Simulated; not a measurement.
# Relaxing Nb₃Te

Computed with an electronic-structure code, DFT PBE, scalar-relativistic, plane waves, PAW. Cutoff 420 eV, Γ-centred k mesh, Gaussian smearing, no spin polarisation in the final step.

Nb₃Te was placed on the BiF3 (D0_3) structure type (Fm-3m, No. 225), with Te in place of Bi, Nb in place of F, at a guessed volume.

```yaml
crystal:
  lattice:
    - [0.00000, 3.40907, 3.40907]
    - [3.40907, 0.00000, 3.40907]
    - [3.40907, 3.40907, 0.00000]
  atoms:
    - { symbol: Nb, position: [0.50000, 0.50000, 0.50000] }
    - { symbol: Nb, position: [0.25000, 0.25000, 0.25000] }
    - { symbol: Nb, position: [0.75000, 0.75000, 0.75000] }
    - { symbol: Te, position: [0.00000, 0.00000, 0.00000] }
```

Cell and atoms relax at zero pressure; the relaxation can't lower the symmetry of the start. After a coarse first stage the cell is made exact in the group found at 0.06 Å.

Formation energies are uncorrected and refer to the elements' standard structures at the same level.

(1) What does it relax into?

(2) What are its volume, energy, density and gap?

Answers

(1) It keeps Fm-3m (No. 225). The result has the BiF3 (D0_3) structure. Conventional cell: a = 6.691 Å. Nb on Wyckoff site b (1 atom of the primitive cell) has 8 Nb at 2.90 Å and 6 Te at 3.35 Å; Nb on Wyckoff site c (2 atoms of the primitive cell) is coordinated by 4 Nb at 2.90 Å, 4 Te at 2.90 Å and 6 Nb at 3.35 Å; around Te lie 8 Nb at 2.90 Å and 6 Nb at 3.35 Å.

Space group Fm-3m (No. 225). a = 6.691 Å, b = 6.691 Å, c = 6.691 Å, α = 90.00°, β = 90.00°, γ = 90.00°
```json
{"atom": "Nb", "site": "4b", "symmetry": "m-3m", "x": "0.5000", "y": "0.0000", "z": "0.0000"}
{"atom": "Nb", "site": "8c", "symmetry": "-43m", "x": "0.2500", "y": "0.7500", "z": "0.7500"}
{"atom": "Te", "site": "4a", "symmetry": "m-3m", "x": "0.0000", "y": "0.0000", "z": "0.0000"}
```

(2) The volume per atom is 18.72 Å³. The density is 9.01 g/cm³, the energy over the elements is 0.15 eV/atom and the gap on the 12×12×12 mesh is 0 eV (a metal).

The final run used a 12×12×12 mesh on its 4-atom cell and 0.10 eV smearing. The k mesh leaves about 4 meV/atom of noise in metals. Spin–orbit coupling is left out. Symmetry constrained the relaxation, so the result can be a saddle point.

Cost: 3 runs of about 1 core-minutes in all, on Intel Xeon Platinum 8259CL (Skylake/Cascade Lake) (shared hosts).